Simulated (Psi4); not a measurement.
# Si2H4Cl (SMILES [SiH2][SiH2]Cl) at UPBE/aug-cc-pVDZ, part 2 of 2

Psi4 1.11. Earlier steps stand in the parts before.

### 3 The singlet anion: energy and gradient at PBE/aug-cc-pVDZ

input.dat reads:

```
memory 1600 mb

molecule system {
  -1 1
  Si
  Si 1 2.323836
  Cl 2 2.062169 1 108.19449
  H 1 1.487152 2 113.92807 3 -58.91157
  H 1 1.488943 4 110.68864 2 129.38368
  H 2 1.484083 3 108.39122 1 119.45186
  H 2 1.48611 6 108.91163 3 -116.14644
  symmetry c1
  no_reorient
  no_com
}

set {
  basis                aug-cc-pVDZ
  reference            rks
  puream               true
  e_convergence        1e-09
  d_convergence        1e-08
  scf_type             pk
  dft_radial_points    99
  dft_spherical_points 590
}

e = gradient("pbe")
```

On the command line:

```console
$ psi4 -n 1 input.dat output.dat
```

output.dat:

```text
Psi4 1.11 release

gradient() will perform analytic gradient computation.

   => Loading Basis Set <=

    Name: AUG-CC-PVDZ
    Role: ORBITAL
    Keyword: BASIS

         ---------------------------------------------------------
                                   SCF
                              RKS Reference
                        1 Threads,   1525 MiB Core
         ---------------------------------------------------------

  ==> Geometry <==

    Molecular point group: c1
    Full point group: C1

    Geometry (in Angstrom), charge = -1, multiplicity = 1:

       Center              X                  Y                   Z               Mass
    ------------   -----------------  -----------------  -----------------  -----------------
         SI          -0.010228688360     0.700541932740    -1.826068008525    27.976926534650
         SI          -0.010228688360     0.700541932740     0.497767991475    27.976926534650
         CL          -0.010228688360    -1.258522914087     1.141666982380    34.968852682000
         H            1.153870538726    -0.001367041792    -2.429241161172     1.007825032230
         H           -0.173051467226     2.055898556209    -2.420583292727     1.007825032230
         H           -1.236517629959     1.361575171303     1.009385856794     1.007825032230
         H            1.178497647777     1.357620749451     1.100843491314     1.007825032230

  Running in c1 symmetry.

  Rotational constants: A =      0.38307  B =      0.07831  C =      0.06721 [cm^-1]
  Rotational constants: A =  11484.24831  B =   2347.53613  C =   2014.88070 [MHz]
  Nuclear repulsion =  181.627489336329177

  Charge       = -1
  Multiplicity = 1
  Electrons    = 50
  Nalpha       = 25
  Nbeta        = 25

  ==> Algorithm <==

  SCF Algorithm Type is PK.
  DIIS enabled.
  MOM disabled.
  Fractional occupation disabled.
  Guess Type is SAD.
  Energy threshold   = 1.00e-09
  Density threshold  = 1.00e-08
  Integral threshold = 1.00e-12

  ==> Primary Basis <==

  Basis Set: AUG-CC-PVDZ
    Blend: AUG-CC-PVDZ
    Number of shells: 53
    Number of basis functions: 117
    Number of Cartesian functions: 123
    Spherical Harmonics?: true
    Max angular momentum: 2

  ==> DFT Potential <==

   => LibXC <=

    Version 7.1.2

   => Composite Functional: PBE <=

    PBE GGA Exchange-Correlation Functional

    Deriv               =              1
    GGA                 =           TRUE
    Meta                =          FALSE

    Exchange Hybrid     =          FALSE
    MP2 Hybrid          =          FALSE

   => Exchange Functionals <=

    1.0000     XC_GGA_X_PBE

   => Correlation Functionals <=

    1.0000     XC_GGA_C_PBE

   => LibXC Density Thresholds  <==

    XC_GGA_C_PBE:  1.00E-12
    XC_GGA_X_PBE:  1.00E-15

   => Molecular Quadrature <=

    Radial Scheme          =       TREUTLER
    Pruning Scheme         =           NONE
    Nuclear Scheme         =       TREUTLER

    Blocking Scheme        =         OCTREE
    BS radius alpha        =              1
    Pruning alpha          =              1
    Radial Points          =             99
    Spherical Points       =            590
    Total Points           =         394100
    Total Blocks           =           2897
    Max Points             =            256
    Max Functions          =            117
    Weights Tolerance      =       1.00E-15

  ==> Integral Setup <==

  Using in-core PK algorithm.
   Calculation information:
      Number of atoms:                   7
      Number of AO shells:              53
      Number of primitives:            187
      Number of atomic orbitals:       123
      Number of basis functions:       117

      Integral cutoff                 1.00e-12
      Number of threads:                 1

  Performing in-core PK
  Using 47658312 doubles for integral storage.
  We computed 1011289 shell quartets total.
  Whereas there are 1024596 unique shell quartets.

  ==> DiskJK: Disk-Based J/K Matrices <==

    J tasked:                  Yes
    K tasked:                   No
    wK tasked:                  No
    Memory [MiB]:             1029
    Schwarz Cutoff:          1E-12

  Cached 9.1% of DFT collocation blocks in 0.106 [GiB].

  Minimum eigenvalue in the overlap matrix is 3.7822505154E-04.
  Reciprocal condition number of the overlap matrix is 4.4052762805E-05.
    Using symmetric orthogonalization.

  ==> Pre-Iterations <==

  SCF Guess: Superposition of Atomic Densities via on-the-fly atomic UHF (no occupation information).

   -------------------------
    Irrep   Nso     Nmo
   -------------------------
     A        117     117
   -------------------------
    Total     117     117
   -------------------------

  ==> Iterations <==

                        Total Energy        Delta E     RMS |[F,P]|

   @RKS iter SAD: -1040.78727247006350   -1.04079e+03   0.00000e+00
   @RKS iter   1: -1040.88675984834367   -9.94874e-02   4.35917e-03 ADIIS/DIIS
   @RKS iter   2: -1039.94834693094117    9.38413e-01   7.82599e-03 ADIIS/DIIS
   @RKS iter   3: -1041.09716701644197   -1.14882e+00   1.70872e-03 ADIIS/DIIS
   @RKS iter   4: -1041.13270820625416   -3.55412e-02   7.78190e-04 ADIIS/DIIS
   @RKS iter   5: -1041.13842445111095   -5.71624e-03   3.08075e-04 ADIIS/DIIS
   @RKS iter   6: -1041.13944928384649   -1.02483e-03   1.15172e-04 ADIIS/DIIS
   @RKS iter   7: -1041.13962927254852   -1.79989e-04   2.62463e-05 DIIS
   @RKS iter   8: -1041.13963636971312   -7.09716e-06   9.00200e-06 DIIS
   @RKS iter   9: -1041.13963723510778   -8.65395e-07   1.54007e-06 DIIS
   @RKS iter  10: -1041.13963726591214   -3.08044e-08   5.32402e-07 DIIS
   @RKS iter  11: -1041.13963726997599   -4.06385e-09   9.55454e-08 DIIS
   @RKS iter  12: -1041.13963727008309   -1.07093e-10   3.10329e-08 DIIS
   @RKS iter  13: -1041.13963727009559   -1.25056e-11   8.61531e-09 DIIS
  Energy and wave function converged.

  ==> Post-Iterations <==

   Electrons on quadrature grid:
      Ntotal   =   50.0000090390 ; deviation = 9.039e-06

    Orbital Energies [Eh]
    ---------------------

    Doubly Occupied:

       1A   -100.525048     2A    -65.296475     3A    -65.210824
       4A     -9.026139     5A     -6.847671     6A     -6.841072
       7A     -6.840820     8A     -4.923822     9A     -4.843013
      10A     -3.338227    11A     -3.334008    12A     -3.333056
      13A     -3.255241    14A     -3.254870    15A     -3.251920
      16A     -0.606481    17A     -0.335053    18A     -0.260378
      19A     -0.200496    20A     -0.183774    21A     -0.157760
      22A     -0.126888    23A     -0.121203    24A     -0.081764
      25A      0.034767

    Virtual:

      26A      0.096910    27A      0.099742    28A      0.107019
      29A      0.129549    30A      0.133384    31A      0.138399
      32A      0.142766    33A      0.146558    34A      0.148806
      35A      0.154409    36A      0.164992    37A      0.173138
      38A      0.186123    39A      0.192961    40A      0.198639
      41A      0.220448    42A      0.228005    43A      0.232909
      44A      0.236589    45A      0.248916    46A      0.262947
      47A      0.275248    48A      0.284856    49A      0.307991
      50A      0.318021    51A      0.341671    52A      0.365337
      53A      0.365904    54A      0.373149    55A      0.393932
      56A      0.406453    57A      0.413672    58A      0.427430
      59A      0.438594    60A      0.448699    61A      0.459697
      62A      0.468005    63A      0.495304    64A      0.507939
      65A      0.518337    66A      0.529591    67A      0.542091
      68A      0.554464    69A      0.567217    70A      0.576168
      71A      0.584076    72A      0.601068    73A      0.606750
      74A      0.625156    75A      0.634762    76A      0.670082
      77A      0.676833    78A      0.679462    79A      0.704545
      80A      0.724987    81A      0.733128    82A      0.739044
      83A      0.771528    84A      0.782256    85A      0.798530
      86A      0.813461    87A      0.872711    88A      0.896306
      89A      0.914194    90A      0.939184    91A      0.946281
      92A      0.988586    93A      1.022363    94A      1.069398
      95A      1.143813    96A      1.211107    97A      1.234357
      98A      1.259970    99A      1.278523   100A      1.307670
     101A      1.317240   102A      1.355713   103A      1.368972
     104A      1.400012   105A      1.614518   106A      1.705007
     107A      1.740678   108A      1.802929   109A      1.832198
     110A      1.845148   111A      1.870498   112A      1.935345
     113A      1.952817   114A      2.019205   115A      2.040737
     116A      2.137895   117A      2.191747

    Final Occupation by Irrep:
              A
    DOCC [    25 ]
    NA   [    25 ]
    NB   [    25 ]

  @RKS Final Energy: -1041.13963727009559

   => Energetics <=

    Nuclear Repulsion Energy =            181.6274893363291767
    One-Electron Energy =               -1810.7861125706795065
    Two-Electron Energy =                 659.2297660899697576
    DFT Exchange-Correlation Energy =     -71.2107801257152175
    Empirical Dispersion Energy =           0.0000000000000000
    VV10 Nonlocal Energy =                  0.0000000000000000
    Total Energy =                      -1041.1396372700955908

Computation Completed

Properties will be evaluated at   0.000000,   0.000000,   0.000000 [a0]

Properties computed using the SCF density matrix

 Multipole Moments:

 ------------------------------------------------------------------------------------
     Multipole            Electronic (a.u.)      Nuclear  (a.u.)        Total (a.u.)
 ------------------------------------------------------------------------------------

 L = 1.  Multiply by 2.5417464519 to convert [e a0] to [Debye]
 Dipole X            :         -0.6645762            0.8740137            0.2094375
 Dipole Y            :         -6.1754402            5.6578627           -0.5175774
 Dipole Z            :          5.6316963           -3.6423652            1.9893311
 Magnitude           :                                                    2.0662015

 ------------------------------------------------------------------------------------

	total time  =         28 seconds =       0.47 minutes

         ------------------------------------------------------------
                                   SCF GRAD
         ------------------------------------------------------------

  ==> Geometry <==

    Molecular point group: c1
    Full point group: C1

    Geometry (in Angstrom), charge = -1, multiplicity = 1:

       Center              X                  Y                   Z               Mass
    ------------   -----------------  -----------------  -----------------  -----------------
         SI          -0.010228688360     0.700541932740    -1.826068008525    27.976926534650
         SI          -0.010228688360     0.700541932740     0.497767991475    27.976926534650
         CL          -0.010228688360    -1.258522914087     1.141666982380    34.968852682000
         H            1.153870538726    -0.001367041792    -2.429241161172     1.007825032230
         H           -0.173051467226     2.055898556209    -2.420583292727     1.007825032230
         H           -1.236517629959     1.361575171303     1.009385856794     1.007825032230
         H            1.178497647777     1.357620749451     1.100843491314     1.007825032230

  Nuclear repulsion =  181.627489336329177

  ==> Basis Set <==

  Basis Set: AUG-CC-PVDZ
    Blend: AUG-CC-PVDZ
    Number of shells: 53
    Number of basis functions: 117
    Number of Cartesian functions: 123
    Spherical Harmonics?: true
    Max angular momentum: 2

  ==> DirectJKGrad: Integral-Direct SCF Gradients <==

    Gradient:                    1
    J tasked:                  Yes
    K tasked:                   No
    wK tasked:                  No
    Integrals threads:           1
    Schwarz Cutoff:          1E-12

  ==> DFT Potential <==

   => LibXC <=

    Version 7.1.2

   => Composite Functional: PBE <=

    PBE GGA Exchange-Correlation Functional

    Deriv               =              1
    GGA                 =           TRUE
    Meta                =          FALSE

    Exchange Hybrid     =          FALSE
    MP2 Hybrid          =          FALSE

   => Exchange Functionals <=

    1.0000     XC_GGA_X_PBE

   => Correlation Functionals <=

    1.0000     XC_GGA_C_PBE

   => LibXC Density Thresholds  <==

    XC_GGA_C_PBE:  1.00E-12
    XC_GGA_X_PBE:  1.00E-15

   => Molecular Quadrature <=

    Radial Scheme          =       TREUTLER
    Pruning Scheme         =           NONE
    Nuclear Scheme         =       TREUTLER

    Blocking Scheme        =         OCTREE
    BS radius alpha        =              1
    Pruning alpha          =              1
    Radial Points          =             99
    Spherical Points       =            590
    Total Points           =         394100
    Total Blocks           =           2897
    Max Points             =            256
    Max Functions          =            117
    Weights Tolerance      =       1.00E-15

  -Total Gradient:
     Atom            X                  Y                   Z
    ------   -----------------  -----------------  -----------------
       1        0.032335718657     0.020134340601    -0.000452405514
       2       -0.009658663110    -0.027335609959     0.039001386992
       3       -0.000751525404     0.027368215746    -0.013697803016
       4       -0.016466763813    -0.000755469119     0.000284053456
       5       -0.005317183429    -0.013779036937     0.000264393633
       6        0.007562426626    -0.004590127295    -0.007126242660
       7       -0.007709144086    -0.001040911403    -0.018271461157

	total time  =         28 seconds =       0.47 minutes

    Psi4 run time: 0:00:56.45
```

Run time: 57 s. Hardware: 1 thread of Intel Xeon 6975P-C (Granite Rapids), shared host; peak memory 0.78 GiB.

### 4 Results

What follows sums up all 2 parts.

Level: UPBE/aug-cc-pVDZ.

| quantity | value |
| --- | --- |
| doublet Si2H4Cl: total energy | -1041.08650 Eh |
| doublet Si2H4Cl: dipole moment | 1.35 D |
| doublet Si2H4Cl: HOMO energy (highest over α and β) | -5.46 eV |
| doublet Si2H4Cl: LUMO energy (lowest over α and β) | -3.88 eV |
| doublet Si2H4Cl: ⟨S²⟩ | 0.753 |
| singlet anion: total energy | -1041.13964 Eh |
| singlet anion: HOMO energy | 0.95 eV |
| singlet anion: LUMO energy | 2.64 eV |
| singlet anion: HOMO–LUMO gap (to an unbound level, set by the basis) | 1.69 eV |
| singlet anion: largest force on an atom | 2.499 eV/Å |
| vertical electron affinity (to the singlet anion) | 1.446 eV |

At fixed nuclei the extra electron is bound by 1.45 eV (33 kcal/mol). The HOMO (singlet anion) lies at positive energy, 0.95 eV, as semi-local functionals often give for anions; only total energies tell whether the electron is bound.
